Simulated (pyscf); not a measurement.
•HC=C(CH₃)–OH -> •H₂C–C(CH₃)=O, a hydrogen shift (doublet surface; H–O broken, C–H formed). PySCF, gas phase, ωB97X-D3(BJ)/def2-SVP geometries. Correlated levels are frozen-core, on RHF or UHF. ΔMP2 is the change of the MP2 total energy from the triple- to the quadruple-zeta basis. Energies in eV from the reactant's lowest minimum found.

GFN2-xTB: tblite. Open shells are spin-unrestricted. 

Q: In single points GFN2-xTB puts the saddle at 1.68 eV and the reaction energy at -1.07 eV. Should these be trusted to within a few kcal/mol? Compare with CCSD(T)/def2-TZVPP + ΔMP2(QZVPP).

A: CCSD(T)/def2-TZVPP + ΔMP2(QZVPP) gives ΔE‡ = 1.56 eV and ΔE = -1.21 eV. GFN2-xTB lies 0.12 eV over it in the barrier and 0.14 eV over it in the reaction energy, so on this step both agree to about 3 kcal/mol (0.13 eV): the barrier falls just inside that and the reaction energy just outside. CCSD(T)/def2-TZVPP + ΔMP2(QZVPP) has limits of its own. From the product side, H₂C=C=O + CH₃• lies, by one bond made or cut, 1.24 eV under this saddle at ωB97M-D3(BJ)/def2-TZVP. •HC=C(CH₃)–OH lies 1.36 eV over its isomer H₃C–CH₂–C•=O (electronic energy, ωB97M-D3(BJ)/def2-TZVP). This is the saddle that the search found; another between the same sides may lie lower. The CCSD(T) − MP2 part came from the unnamed code, without density fitting, on the same reference. A UHF reference is spin-contaminated (<S²> up to 0.91), which harms MP2 most.
